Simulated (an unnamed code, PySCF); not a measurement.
Species: C2H2, charge 0, multiplicity 3. SMILES of the parent species: C#C
Structure (B3LYP-D3(BJ)/def2-TZVP (unnamed code) minimum search):
```xyz
4

C     -0.6725     0.0157    -0.0227
C      0.6186    -0.1710     0.2027
H     -1.1494     0.6555    -0.7689
H      1.4727     0.2762    -0.3112
```
Charge 0, spin multiplicity 3.

Dipole moments at this geometry, in debye (magnitudes).

```
level                 program  dipole (D)
--------------------  -------  ----------
SVWN5/def2-TZVPD        PySCF        1.24
BLYP/def2-TZVPD       unnamed        1.13
B97M-V/def2-TZVPD     unnamed           …
B3LYP/def2-TZVPD      unnamed        1.15
PBE0/def2-TZVPD       unnamed        1.17
TPSSh/def2-TZVPD        PySCF        1.14
PW6B95/def2-TZVPD       PySCF        1.16
CAM-B3LYP/def2-TZVPD  unnamed        1.20
wB97X-V/def2-TZVPD    unnamed        1.23
CCSD(T)/aug-cc-pVDZ   unnamed           …
```

Question: Some entries are withheld; supply them.

Answer: 
- B97M-V/def2-TZVPD, dipole (D): 1.09
- CCSD(T)/aug-cc-pVDZ, dipole (D): 1.14
